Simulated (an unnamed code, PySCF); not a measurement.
Wanted: the gas-phase enthalpy of formation of C/C=C\C(C)C at 298 K. Reaction (SMILES): C/C=C\C(C)C + 4 C (CH4) → C=C (C2H4) [ethene] + 4 CC (C2H6); bond separation energy.

Structures are relaxed separately at B3LYP-D3(BJ)/def2-TZVP in the unnamed code, one conformer each, not searched for the lowest. Correlated levels leave the core frozen unless marked. Open shells are spin-unrestricted. Spin-orbit coupling is left out. No relativistic terms. CBS marks a two-point X^-3 extrapolation of the correlation energy; Hartree-Fock from the larger set. The bracket is a focal-point correction in the basis named. Thermal terms are rigid-rotor harmonic-oscillator values from B3LYP-D3(BJ) frequencies (unnamed code or PySCF) at 298.15 K and 1 atm. 1 Eh = 627.5095 kcal/mol. PBE is always shown; the other two functionals were drawn at random. The atomisation route leaves out scalar relativity and anharmonic zero-point terms, the atoms' spin-orbit terms, and in the frozen-core level the core correlation. Atomic data: G2/97 table in ASE.

Tabulated enthalpies of formation of the partners: C (CH4) -17.8 kcal/mol, ATcT 1.112; C=C (C2H4) 12.6 kcal/mol, ATcT 1.112; CC (C2H6) -20.0 kcal/mol, ATcT 1.112. G2/97 and CRC values are older and not checked against later work.

```tsv
level	computed ΔH of the reaction (kcal/mol)	ΔHf by atomisation and measured atoms (kcal/mol)
PBE/def2-TZVPD (unnamed code)	13.7	-34.4
r2SCAN-D4/def2-TZVPD (unnamed code + dftd4)	16.6	-12.5
B3LYP-D3(BJ)/def2-TZVPD (unnamed code + dftd3)	15.1	-13.5
RI-MP2/CBS(cc-pVTZ,cc-pVQZ)+[CCSD(T)-MP2]/cc-pVTZ (unnamed code)	15.7	-10.5
```

### Question
Derive ΔHf from the reaction at each level, and compare how far the levels part by the two routes.

### Answer

The partners sum to 3.8 kcal/mol (products minus other reactants), so ΔHf = (3.8 - ΔH):
- PBE/def2-TZVPD: -9.9; errors +3.8 by the reaction, -20.7 by atomisation
- r2SCAN-D4/def2-TZVPD: -12.8; errors +0.9 by the reaction, +1.2 by atomisation
- B3LYP-D3(BJ)/def2-TZVPD: -11.3; errors +2.4 by the reaction, +0.2 by atomisation
- RI-MP2/CBS(cc-pVTZ,cc-pVQZ)+[CCSD(T)-MP2]/cc-pVTZ: -11.9; errors +1.8 by the reaction, +3.2 by atomisation
All levels span 2.9 kcal/mol by the reaction and 23.9 by atomisation; without PBE they span 1.5 and 3.0. The errors are against the measured -13.7 kcal/mol (CRC Handbook).
